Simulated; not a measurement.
**CH₅FN−: a reaction over two bond lengths**

Computed with an electronic-structure code. Level: RKS PBE0-D4/def2-SVPD.

## (1) Reference: CH₅FN− by itself

input.yaml reads:

```yaml
crystal:
  periodic: [false, false, false]
  atoms:
    - { symbol: F, position_ang: [-1.240102, -1.235522, 1.449665] }
    - { symbol: C, position_ang: [-0.354991, -0.347188, 0.298175] }
    - { symbol: "N", position_ang: [0.592437, 0.61016, -1.03601] }
    - { symbol: H, position_ang: [0.201419, 0.117023, 1.121167] }
    - { symbol: H, position_ang: [-1.286845, 0.10131, -0.064632] }
    - { symbol: H, position_ang: [-0.005392, -1.284617, -0.149142] }
    - { symbol: H, position_ang: [1.594971, 0.429681, -0.843906] }
    - { symbol: H, position_ang: [0.498503, 1.609053, -0.775416] }
total_charge: -1
basis:
  gaussian: { orbitals: def2-SVPD }
hamiltonian:
  xc: pbe0
  dispersion: d4
output:
  forces: true
relax:
  f_tol: 0.02
  max_steps: 120
  constraints: [{ distance: [1, 2] }, { distance: [0, 1] }]
  escape_saddle: false
```

Started as:

```sh
dft run input.yaml --threads 1 --pin off --max-ram 2560MiB --backend cpu --events-out ev --progress --plain --runs-dir out
```

Q: Estimate wall time and peak memory on 1 thread of AMD EPYC 9R45 (Zen 5), shared host.

About 5 s, with a peak of 0.18 GiB.
